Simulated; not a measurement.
Born–Oppenheimer molecular dynamics of BFH3N (6 atoms, charge 0, multiplicity 1). It starts from a relaxed structure.

All numbers below come from RKS BHLYP-D4/def2-SVP.

* ensemble: NVT, Langevin thermostat
* time step: 0.25 fs
* steps asked: 250
* set temperature: 700 K
* friction: 0.01 /fs
* temperature schedule: 62 steps to 700 K, then 188 steps to 1400 K
* seed: 779076

Frames 1.25 fs apart, positions in Å, forces in eV/Å.

Velocities at 7.5 fs (Å/ps):

```
B 4.29 9.76 -7.11
F 2.13 6.69 -2.25
N 0.77 -10.68 1.17
H -2.97 -13.32 16.40
H -14.93 -12.19 -11.15
H 3.80 14.80 5.57
```

```xyz
6
Properties=species:S:1:pos:R:3:forces:R:3 time_fs=7.5 energy_less_start_eV=0.320 T=378
B 0.053 0.048 -0.025 2.22 1.28 -3.37
F -0.002 -0.580 1.069 -0.96 -1.35 3.06
N 1.286 -0.060 -0.721 -2.12 0.09 1.35
H 2.116 -0.479 -0.428 1.08 -1.04 1.08
H 1.434 0.311 -1.591 0.02 1.32 -2.44
H -0.798 0.748 -0.509 -0.24 -0.29 0.33
6
Properties=species:S:1:pos:R:3:forces:R:3 time_fs=8.75 energy_less_start_eV=0.197 T=565
B 0.059 0.063 -0.035 1.97 0.79 -2.50
F 0.001 -0.572 1.067 -0.96 -1.06 2.64
N 1.286 -0.073 -0.719 -1.03 0.38 0.09
H 2.121 -0.505 -0.400 0.21 -0.52 0.58
H 1.418 0.300 -1.619 0.03 0.62 -1.02
H -0.800 0.762 -0.494 -0.23 -0.21 0.20
6
Properties=species:S:1:pos:R:3:forces:R:3 time_fs=10 energy_less_start_eV=0.143 T=613
B 0.068 0.078 -0.048 1.44 0.25 -1.42
F 0.004 -0.564 1.068 -0.88 -0.68 2.07
N 1.283 -0.083 -0.719 0.44 0.50 -1.23
H 2.124 -0.539 -0.356 -0.93 0.22 -0.17
H 1.399 0.290 -1.661 0.10 -0.17 0.70
H -0.810 0.767 -0.477 -0.16 -0.12 0.05
6
Properties=species:S:1:pos:R:3:forces:R:3 time_fs=11.25 energy_less_start_eV=0.188 T=511
B 0.079 0.095 -0.061 0.83 -0.26 -0.38
F 0.007 -0.557 1.069 -0.81 -0.29 1.49
N 1.280 -0.093 -0.720 1.31 0.50 -1.99
H 2.113 -0.576 -0.316 -1.49 0.69 -0.74
H 1.380 0.274 -1.693 0.26 -0.61 1.68
H -0.816 0.770 -0.468 -0.11 -0.03 -0.06
6
Properties=species:S:1:pos:R:3:forces:R:3 time_fs=12.5 energy_less_start_eV=0.197 T=459
B 0.089 0.111 -0.071 0.17 -0.61 0.43
F 0.010 -0.550 1.070 -0.73 0.05 1.00
N 1.279 -0.102 -0.721 1.34 0.44 -1.95
H 2.082 -0.606 -0.285 -1.33 0.74 -0.95
H 1.365 0.249 -1.698 0.48 -0.60 1.56
H -0.827 0.776 -0.462 0.07 -0.02 -0.09
6
Properties=species:S:1:pos:R:3:forces:R:3 time_fs=13.75 energy_less_start_eV=0.172 T=511
B 0.098 0.125 -0.081 -0.41 -0.86 1.04
F 0.014 -0.543 1.072 -0.66 0.34 0.58
N 1.279 -0.110 -0.723 0.53 0.52 -1.25
H 2.034 -0.624 -0.266 -0.49 0.32 -0.72
H 1.358 0.221 -1.677 0.74 -0.26 0.43
H -0.839 0.780 -0.460 0.29 -0.06 -0.08
6
Properties=species:S:1:pos:R:3:forces:R:3 time_fs=15 energy_less_start_eV=0.213 T=495
B 0.105 0.140 -0.087 -0.80 -1.05 1.41
F 0.019 -0.535 1.075 -0.62 0.56 0.25
N 1.280 -0.117 -0.724 -0.89 1.09 -0.86
H 1.968 -0.643 -0.258 0.96 -0.62 0.00
H 1.367 0.201 -1.655 0.93 0.07 -0.76
H -0.847 0.783 -0.465 0.42 -0.05 -0.05
6
Properties=species:S:1:pos:R:3:forces:R:3 time_fs=16.25 energy_less_start_eV=0.287 T=402
B 0.110 0.153 -0.093 -1.00 -1.23 1.64
F 0.025 -0.525 1.079 -0.57 0.74 -0.04
N 1.280 -0.122 -0.728 -1.72 1.43 -0.38
H 1.916 -0.668 -0.255 1.84 -1.34 0.58
H 1.391 0.177 -1.642 1.02 0.38 -1.76
H -0.849 0.781 -0.471 0.44 0.02 -0.03
6
Properties=species:S:1:pos:R:3:forces:R:3 time_fs=17.5 energy_less_start_eV=0.248 T=429
B 0.113 0.162 -0.097 -1.12 -1.26 1.70
F 0.029 -0.516 1.082 -0.52 0.83 -0.23
N 1.278 -0.123 -0.733 -0.98 1.08 -0.39
H 1.885 -0.711 -0.245 1.37 -0.97 0.26
H 1.430 0.154 -1.656 0.84 0.24 -1.31
H -0.849 0.782 -0.474 0.42 0.08 -0.03
6
Properties=species:S:1:pos:R:3:forces:R:3 time_fs=18.75 energy_less_start_eV=0.205 T=567
B 0.115 0.171 -0.099 -1.00 -1.35 1.64
F 0.034 -0.506 1.085 -0.52 0.89 -0.34
N 1.275 -0.127 -0.737 0.70 0.20 -0.90
H 1.868 -0.767 -0.225 0.21 0.20 -0.65
H 1.482 0.133 -1.688 0.36 -0.17 0.28
H -0.839 0.784 -0.482 0.25 0.22 -0.03
6
Properties=species:S:1:pos:R:3:forces:R:3 time_fs=20 energy_less_start_eV=0.272 T=589
B 0.117 0.182 -0.097 -0.75 -1.44 1.42
F 0.037 -0.495 1.087 -0.53 0.92 -0.36
N 1.272 -0.131 -0.743 2.14 -0.71 -1.29
H 1.860 -0.821 -0.211 -0.68 1.25 -1.34
H 1.542 0.105 -1.717 -0.27 -0.36 1.57
H -0.826 0.791 -0.492 0.10 0.34 -0.01
6
Properties=species:S:1:pos:R:3:forces:R:3 time_fs=21.25 energy_less_start_eV=0.307 T=608
B 0.117 0.192 -0.091 -0.23 -1.49 0.92
F 0.041 -0.481 1.089 -0.57 0.87 -0.24
N 1.271 -0.135 -0.749 2.48 -1.18 -1.13
H 1.840 -0.856 -0.217 -0.87 1.54 -1.38
H 1.602 0.064 -1.721 -0.72 -0.20 1.81
H -0.809 0.802 -0.500 -0.10 0.46 0.02
```

Of the whole run (62 fs, mean temperature of the second half 742 K): The schedule's set-point averaged 1167 K over the second half and the system 742 K, so it lags behind the ramp. A run of 0.062 ps of so small a system gives no equilibrium averages.

Run time: 5.3 min on 1 thread of Intel(R) Xeon(R) Platinum 8259CL CPU @ 2.50GHz (Skylake/Cascade Lake), on a shared host, peak memory 0.12 GiB.
